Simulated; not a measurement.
## Molecular dynamics of CH2SSi

input.yaml

```yaml
crystal:
  periodic: [false, false, false]
  atoms:
    - { symbol: C, position_ang: [-0.493008, 0.523217, -0.433082] }
    - { symbol: Si, position_ang: [0.499569, -0.530308, 0.439002] }
    - { symbol: S, position_ang: [1.634983, -1.734249, 1.435105] }
    - { symbol: H, position_ang: [-0.55849, 1.579564, -0.162665] }
    - { symbol: H, position_ang: [-1.083053, 0.161775, -1.278361] }
basis:
  gaussian: { orbitals: def2-SVP }
hamiltonian:
  xc: pbe0
md:
  timestep: 0.5
  n_steps: 144
  ensemble: nvt_langevin
  temperature: 300.0
  initial_velocities: maxwell_boltzmann
  seed: 798290
  friction: 0.001
scf:
  lower_state_search: "off"
```

Run as:

```bash
$ dft run input.yaml --threads 1 --pin off --max-ram 2048MiB --backend cpu --events-out ev --progress --plain --runs-dir out
```

It starts from a relaxed structure.

Output, in part (one step line in 5, the closing report, with atoms numbered from 0):

```
md step     0: t =     0.00 fs  T =   240.0 K  F+E_penalty+E_count = -19766.02051759 eV  E_kin = 0.155112 eV  (14 SCF iters)
md step     5: t =     2.50 fs  T =   239.6 K  F+E_penalty+E_count = -19766.00945416 eV  E_kin = 0.154852 eV  (15 SCF iters)
md step    10: t =     5.00 fs  T =   237.1 K  F+E_penalty+E_count = -19766.00000713 eV  E_kin = 0.153254 eV  (16 SCF iters)
md step    15: t =     7.50 fs  T =   196.3 K  F+E_penalty+E_count = -19765.97444443 eV  E_kin = 0.126853 eV  (14 SCF iters)
md step    20: t =    10.00 fs  T =   202.0 K  F+E_penalty+E_count = -19765.97234103 eV  E_kin = 0.130581 eV  (15 SCF iters)
md step    25: t =    12.50 fs  T =   181.0 K  F+E_penalty+E_count = -19765.96661597 eV  E_kin = 0.116998 eV  (15 SCF iters)
md step    30: t =    15.00 fs  T =   192.3 K  F+E_penalty+E_count = -19765.96936103 eV  E_kin = 0.124296 eV  (15 SCF iters)
md step    35: t =    17.50 fs  T =   176.3 K  F+E_penalty+E_count = -19765.95741323 eV  E_kin = 0.113926 eV  (15 SCF iters)
md step    40: t =    20.00 fs  T =   176.2 K  F+E_penalty+E_count = -19765.96213009 eV  E_kin = 0.113891 eV  (15 SCF iters)
md step    45: t =    22.50 fs  T =   182.1 K  F+E_penalty+E_count = -19765.96316212 eV  E_kin = 0.117717 eV  (15 SCF iters)
md step    50: t =    25.00 fs  T =   183.0 K  F+E_penalty+E_count = -19765.96757778 eV  E_kin = 0.118302 eV  (15 SCF iters)
md step    55: t =    27.50 fs  T =   173.5 K  F+E_penalty+E_count = -19765.95323153 eV  E_kin = 0.112150 eV  (15 SCF iters)
md step    60: t =    30.00 fs  T =   146.2 K  F+E_penalty+E_count = -19765.94081053 eV  E_kin = 0.094486 eV  (16 SCF iters)
md step    65: t =    32.50 fs  T =   122.7 K  F+E_penalty+E_count = -19765.92337706 eV  E_kin = 0.079302 eV  (16 SCF iters)
md step    70: t =    35.00 fs  T =   109.8 K  F+E_penalty+E_count = -19765.91294280 eV  E_kin = 0.070980 eV  (15 SCF iters)
md step    75: t =    37.50 fs  T =   116.5 K  F+E_penalty+E_count = -19765.91455772 eV  E_kin = 0.075277 eV  (15 SCF iters)
md step    80: t =    40.00 fs  T =   108.0 K  F+E_penalty+E_count = -19765.91160161 eV  E_kin = 0.069802 eV  (15 SCF iters)
md step    85: t =    42.50 fs  T =   128.8 K  F+E_penalty+E_count = -19765.92111219 eV  E_kin = 0.083248 eV  (16 SCF iters)
md step    90: t =    45.00 fs  T =   129.5 K  F+E_penalty+E_count = -19765.91705979 eV  E_kin = 0.083704 eV  (16 SCF iters)
md step    95: t =    47.50 fs  T =   145.1 K  F+E_penalty+E_count = -19765.92238974 eV  E_kin = 0.093769 eV  (16 SCF iters)
md step   100: t =    50.00 fs  T =   135.0 K  F+E_penalty+E_count = -19765.91534423 eV  E_kin = 0.087248 eV  (16 SCF iters)
md step   105: t =    52.50 fs  T =   146.9 K  F+E_penalty+E_count = -19765.92325420 eV  E_kin = 0.094947 eV  (16 SCF iters)
md step   110: t =    55.00 fs  T =   116.7 K  F+E_penalty+E_count = -19765.90320099 eV  E_kin = 0.075443 eV  (15 SCF iters)
md step   115: t =    57.50 fs  T =   115.2 K  F+E_penalty+E_count = -19765.89893184 eV  E_kin = 0.074452 eV  (15 SCF iters)
md step   120: t =    60.00 fs  T =   105.4 K  F+E_penalty+E_count = -19765.88629639 eV  E_kin = 0.068137 eV  (15 SCF iters)
md step   125: t =    62.50 fs  T =   129.7 K  F+E_penalty+E_count = -19765.90634484 eV  E_kin = 0.083848 eV  (15 SCF iters)
md step   130: t =    65.00 fs  T =   145.8 K  F+E_penalty+E_count = -19765.90688502 eV  E_kin = 0.094254 eV  (14 SCF iters)
md step   135: t =    67.50 fs  T =   184.5 K  F+E_penalty+E_count = -19765.92680848 eV  E_kin = 0.119272 eV  (14 SCF iters)
md step   140: t =    70.00 fs  T =   186.0 K  F+E_penalty+E_count = -19765.92913007 eV  E_kin = 0.120212 eV  (15 SCF iters)
md step   144: t =    72.00 fs  T =   232.9 K  F+E_penalty+E_count = -19765.95874810 eV  E_kin = 0.150499 eV  (15 SCF iters)
Total energy: -19765.95876753 eV, -726.3855868586 hartree
Atom 0 at    -0.379392     0.440195    -0.712268 Å, force    -0.087116     0.507952    -0.849295 eV/Å
Atom 1 at     0.436187    -0.491961     0.418901 Å, force     0.724013    -0.637634     0.449330 eV/Å
Atom 2 at     1.533552    -1.701599     1.493519 Å, force    -0.504205     0.437482    -0.279783 eV/Å
Atom 3 at    -1.113468     1.234201    -0.553543 Å, force    -0.032927    -0.166319     0.258529 eV/Å
Atom 4 at     0.009206     0.389243    -1.750453 Å, force    -0.099764    -0.141481     0.421219 eV/Å
Dipole moment:    -0.160190     0.225893    -0.140454 e Å
```

All steps were run. The mean temperature of the second half is 54 % below the set value. A run of 0.072 ps of so small a system gives no equilibrium averages.

The same pairs are bonded in the first frame and the last. Pairs count as bonded within 1.25 times the sum of covalent radii (0.12 Å more for H–H).

Last frame:

```xyz
5
Properties=species:S:1:pos:R:3
C -0.379 0.440 -0.712
Si 0.436 -0.492 0.419
S 1.534 -1.702 1.494
H -1.113 1.234 -0.553
H 0.009 0.389 -1.750
```

Time of the run: 9.9 min on 1 thread of Intel(R) Xeon(R) Processor @ 2.50GHz (Skylake/Cascade Lake) (shared host), peak memory 0.1 GiB.
